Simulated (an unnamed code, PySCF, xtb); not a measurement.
Homolysis of single bonds, series allenyl-X. All species are isolated molecules in the gas phase. One relaxed conformer stands for each flexible species; it need not be the lowest. Strings in code marks are SMILES.

Quantity: homolytic bond dissociation enthalpy at 298 K (no spin–orbit term), in kcal/mol. The restricted reference of `C=C=CCl` and `C=C=CBr` is unstable towards unrestricted orbitals. Thermal and zero-point terms are GFN2-xTB rigid-rotor harmonic values (xtb).

Level 1: frozen-core MP2/def2-TZVPP // B3LYP-D3(BJ)/def2-TZVP (unnamed code)
Level 2: B3LYP/6-31G* // B3LYP-D3(BJ)/def2-TZVP (PySCF)
Level 3: PBE/6-31G* // B3LYP-D3(BJ)/def2-TZVP (PySCF)
Level 4: HF/def2-TZVPP // B3LYP-D3(BJ)/def2-TZVP (unnamed code)

```tsv
species	level 2	level 3	level 4
C–Cl bond of `C=C=CCl`, giving `[CH]=C=C` and `[Cl]`	68.7	77.0	35.0
C–N bond of `C=C=CN`, giving `[CH]=C=C` and `[NH2]`	77.0	84.5	40.6
C–O bond of `C=C=COC`, giving `C[O]` and `[CH]=C=C`	71.6	78.4	33.6
C–Si bond of `C=C=C[SiH3]`, giving `[CH]=C=C` and `[SiH3]`	75.4	77.9	52.7
C–C bond of `C=C=CC`, giving `[CH3]` and `[CH]=C=C`	79.5	85.1	47.6
C–C bond of `C=C=CCO`, giving `[CH2]O` and `[CH]=C=C`	74.5	79.2	46.6
C–C bond of `C=C=CCC`, giving `[CH2]C` and `[CH]=C=C`	76.1	81.4	46.2
C–Br bond of `C=C=CBr`, giving `[Br]` and `[CH]=C=C`	58.8	66.8	25.1
```

Question: What does level 1 give for each?

Answer: 
- C–Cl bond of `C=C=CCl`, giving `[CH]=C=C` and `[Cl]`: 81.1
- C–N bond of `C=C=CN`, giving `[CH]=C=C` and `[NH2]`: 88.4
- C–O bond of `C=C=COC`, giving `C[O]` and `[CH]=C=C`: 89.5
- C–Si bond of `C=C=C[SiH3]`, giving `[CH]=C=C` and `[SiH3]`: 87.9
- C–C bond of `C=C=CC`, giving `[CH3]` and `[CH]=C=C`: 89.4
- C–C bond of `C=C=CCO`, giving `[CH2]O` and `[CH]=C=C`: 86.9
- C–C bond of `C=C=CCC`, giving `[CH2]C` and `[CH]=C=C`: 89.2
- C–Br bond of `C=C=CBr`, giving `[Br]` and `[CH]=C=C`: 71.4
